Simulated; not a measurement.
in.yaml

```yaml
crystal:
  periodic: [false, false, false]
  atoms:
    - {symbol: Be, position_ang: [0.000000, 0.000000, 0.216619]}
    - {symbol: H, position_ang: [0.000000, 0.516061, -1.946337]}
    - {symbol: H, position_ang: [0.000000, 0.000000, 1.955840]}
    - {symbol: H, position_ang: [0.000000, -0.516061, -1.946337]}
basis:
  gaussian: {orbitals: cc-pVTZ}
total_charge: 1
correlation: {method: sc_nevpt2, electrons: outside_noble_gas, active_space: {window: {electrons: 2, orbitals: 2}, states: [{multiplicity: 1, weights: [1, 1]}], root: 5}}
scf: {lower_state_search: off}
```

```sh
$ dft run in.yaml --threads 1 --pin off --events-out ev --progress --plain --max-ram 2393MiB
```

Q: How does this run end?

A: Refused. The input was made wrong on purpose (root beyond the states), so the run isn't a sound calculation of what was asked.
```
Error: the active space averages no state 5, counted from zero
```

Timing: the run behind this (4 atoms in its input) lasted 0.03 s of wall time on one thread of Arm Neoverse V1. The host was shared, so the time is rough. The program was a development build.
